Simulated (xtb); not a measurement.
# GFN2-xTB run of C3H7O2 (SMILES COCC[O])

Aim: the energy change on altering one bond length of C3H7O2 at GFN2-xTB, from 2 runs. 

Program for the calculation: xtb 6.7.1.

7 further runs of the same task are left out: 7 set aside as unsound or not needed.

## Step 1: The molecule

C3H7O2: 12 atoms, total charge 0, spin state doublet. As SMILES, `COCC[O]`. The shape is that of a GFN2-xTB optimisation. This is one conformer, not always the lowest.

Bond lengths: C1–O2 1.406 Å, O2–C3 1.407 Å, C3–C4 1.533 Å, C4–O5 1.303 Å, C1–H6 1.088 Å, C1–H7 1.097 Å, C1–H8 1.097 Å, C3–H9 1.101 Å, C3–H10 1.102 Å, C4–H11 1.122 Å, C4–H12 1.121 Å. Some angles: C1–O2–C3 113.3°, O2–C3–C4 108.5°, C3–C4–O5 117.8°, O2–C1–H6 106.5°, O2–C1–H7 111.3°, O2–C1–H8 111.2°, O2–C3–H9 110.9°, O2–C3–H10 110.8°, C4–C3–H9 109.5°, C4–C3–H10 109.5°.

## Step 2: Energy and forces at GFN2-xTB

Input file coord:

```
$coord angs
    -0.6377200     1.6261900     0.7541600  C
    -0.3747700     0.2449900     0.7212700  O
     0.2492700    -0.1734100    -0.4679200  C
     0.4786500    -1.6874800    -0.3912400  C
     1.0428200    -2.2689900    -1.4116400  O
    -1.1100200     1.8278200     1.7134400  H
     0.2876500     2.2092100     0.6713800  H
    -1.3142900     1.9213200    -0.0570900  H
    -0.3770100     0.0602000    -1.3432700  H
     1.2148700     0.3387400    -0.6050000  H
    -0.4958500    -2.1834100    -0.1386800  H
     1.0363900    -1.9151800     0.5545800  H
$end
```

Started as:

```bash
xtb coord --gfn 2 --grad --json --uhf 1 > xtb.out
```

The program printed:

```text
* xtb version 6.7.1
[...]
          :  # basis functions                  27          :
[...]
          :  # electrons                        31          :
[...]
          :  Hamiltonian                  GFN2-xTB          :
[...]
          :  net charge                          0          :
          :  unpaired electrons                  1          :
[...]
   *** convergence criteria satisfied after 10 iterations ***
[...]
         ::                     SUMMARY                     ::
         :::::::::::::::::::::::::::::::::::::::::::::::::::::
         :: total energy             -18.013285741364 Eh    ::
         :: gradient norm              0.000645252793 Eh/a0 ::
         :: HOMO-LUMO gap             11.233304083210 eV    ::
         ::.................................................::
         :: SCC energy               -18.165125647712 Eh    ::
         :: -> isotropic ES            0.043999488565 Eh    ::
         :: -> anisotropic ES          0.002453599635 Eh    ::
         :: -> anisotropic XC         -0.000143471464 Eh    ::
         :: -> dispersion             -0.004929282231 Eh    ::
         :: repulsion energy           0.151839906348 Eh    ::
         :: add. restraining           0.000000000000 Eh    ::
         :: total charge               0.000000000000 e     ::
         :::::::::::::::::::::::::::::::::::::::::::::::::::::
[...]
        16        1.0010           -0.3979324             -10.8283 (HOMO)
        17                          0.0148839               0.4050 (LUMO)
[...]
     #   Z          covCN         q      C6AA      α(0)
     1   6 C        3.654     0.039    20.224     6.457
     2   8 O        1.701    -0.318    19.319     5.934
     3   6 C        3.702     0.063    19.678     6.343
     4   6 C        3.669     0.115    18.927     6.237
     5   8 O        0.855    -0.373    21.142     6.165
     6   1 H        0.925     0.064     2.153     2.295
     7   1 H        0.924     0.034     2.532     2.488
     8   1 H        0.924     0.034     2.531     2.488
     9   1 H        0.923     0.049     2.329     2.386
    10   1 H        0.923     0.049     2.332     2.388
    11   1 H        0.919     0.122     1.596     1.976
    12   1 H        0.919     0.122     1.596     1.976
[...]
     #   Z sym  total        # sym  WBO       # sym  WBO       # sym  WBO
 ---------------------------------------------------------------------------
     1   6 C    3.948 --     2 O    0.992     6 H    0.980     7 H    0.977
                             8 H    0.977
     2   8 O    2.075 --     1 C    0.992     3 C    0.991
     3   6 C    3.954 --     2 O    0.991     4 C    0.975     9 H    0.951
                            10 H    0.951
     4   6 C    3.973 --     5 O    1.328     3 C    0.975    12 H    0.822
                            11 H    0.822
     5   8 O    1.636 --     4 C    1.328
     6   1 H    0.995 --     1 C    0.980
     7   1 H    0.999 --     1 C    0.977
     8   1 H    0.999 --     1 C    0.977
     9   1 H    0.997 --     3 C    0.951
    10   1 H    0.997 --     3 C    0.951
[...]
molecular dipole:
                 x           y           z       tot (Debye)
 q only:       -0.419       0.756       0.635
   full:       -0.481       0.954       0.697       3.242
molecular quadrupole (traceless):
[...]
          | TOTAL ENERGY              -18.013285741364 Eh   |
          | GRADIENT NORM               0.000645252793 Eh/α |
          | HOMO-LUMO GAP              11.233304083210 eV   |
           -------------------------------------------------
[...]
```

Standard error:

```text
normal termination of xtb
```

It took 0.034 s on 1 thread of Intel Xeon Platinum 8375C at 2.90GHz (Ice Lake), shared host.

## Step 3: The distorted shape

Input file coord:

```
$coord angs
    -0.4498330     1.5561060     1.0167700  C
    -0.1868830     0.1749060     0.9838800  O
     0.4371570    -0.2434940    -0.2053100  C
     0.6665370    -1.7575640    -0.1286300  C
     1.2307070    -2.3390740    -1.1490300  O
    -0.9221330     1.7577360     1.9760500  H
     0.4755370     2.1391260     0.9339900  H
    -1.1264030     1.8512360     0.2055200  H
    -0.3770100     0.0602000    -1.3432700  H
     1.4027570     0.2686560    -0.3423900  H
    -0.3079630    -2.2534940     0.1239300  H
     1.2242770    -1.9852640     0.8171900  H
$end
```

Started as:

```bash
xtb coord --grad --json --gfn 2 -u 1 | tee run.log
```

The program printed, cut to the lines that bear on the results:

```text
* xtb version 6.7.1
[...]
          :  # basis functions                  27          :
[...]
          :  # electrons                        31          :
[...]
          :  Hamiltonian                  GFN2-xTB          :
[...]
          :  net charge                          0          :
          :  unpaired electrons                  1          :
[...]
   *** convergence criteria satisfied after 10 iterations ***
[...]
         ::                     SUMMARY                     ::
         :::::::::::::::::::::::::::::::::::::::::::::::::::::
         :: total energy             -17.983258093245 Eh    ::
         :: gradient norm              0.084465705173 Eh/a0 ::
         :: HOMO-LUMO gap              6.744294025091 eV    ::
         ::.................................................::
         :: SCC energy               -18.120703684326 Eh    ::
         :: -> isotropic ES            0.043372760039 Eh    ::
         :: -> anisotropic ES          0.002169974885 Eh    ::
         :: -> anisotropic XC          0.001604995302 Eh    ::
         :: -> dispersion             -0.005366862849 Eh    ::
         :: repulsion energy           0.137445591081 Eh    ::
         :: add. restraining           0.000000000000 Eh    ::
         :: total charge              -0.000000000000 e     ::
         :::::::::::::::::::::::::::::::::::::::::::::::::::::
[...]
        16        1.0009           -0.3969087             -10.8004 (HOMO)
        17                         -0.1490604              -4.0561 (LUMO)
[...]
molecular dipole:
                 x           y           z       tot (Debye)
 q only:       -0.377       0.777       0.754
   full:       -0.444       0.975       0.841       3.463
molecular quadrupole (traceless):
[...]
          | TOTAL ENERGY              -17.983258093245 Eh   |
          | GRADIENT NORM               0.084465705173 Eh/α |
          | HOMO-LUMO GAP               6.744294025091 eV   |
           -------------------------------------------------
[...]
```

Standard error:

```text
normal termination of xtb
```

Wall time 0.034 s (1 thread of Intel Xeon Platinum 8375C at 2.90GHz (Ice Lake), shared host).

## Step 4: Outcome

Level: GFN2-xTB.

```
                                                         quantity          value
                                        first shape: total energy   -18.01329 Eh
                                       first shape: dipole moment         3.24 D
                         first shape: HOMO energy (partly filled)      -10.83 eV
                                         first shape: LUMO energy        0.41 eV
                                   first shape: dispersion energy  -12.94 kJ/mol
                            first shape: largest force on an atom     0.017 eV/Å
                      first shape: mean polarisability (D4 model)     47.1 bohr³
                                    distorted shape: total energy   -17.98326 Eh
                                   distorted shape: dipole moment         3.46 D
                     distorted shape: HOMO energy (partly filled)      -10.80 eV
                                     distorted shape: LUMO energy       -4.06 eV
                               distorted shape: dispersion energy  -14.09 kJ/mol
                        distorted shape: largest force on an atom     3.565 eV/Å
                  distorted shape: mean polarisability (D4 model)     50.5 bohr³
energy change with the C3–H9 bond stretched from 1.101 to 1.432 Å       0.817 eV
```

In words: With the C3–H9 bond stretched from 1.101 to 1.432 Å the energy rises by 0.82 eV (18.8 kcal/mol). Mulliken charges (first shape) run from -0.37 on O5 to +0.12 on H11.
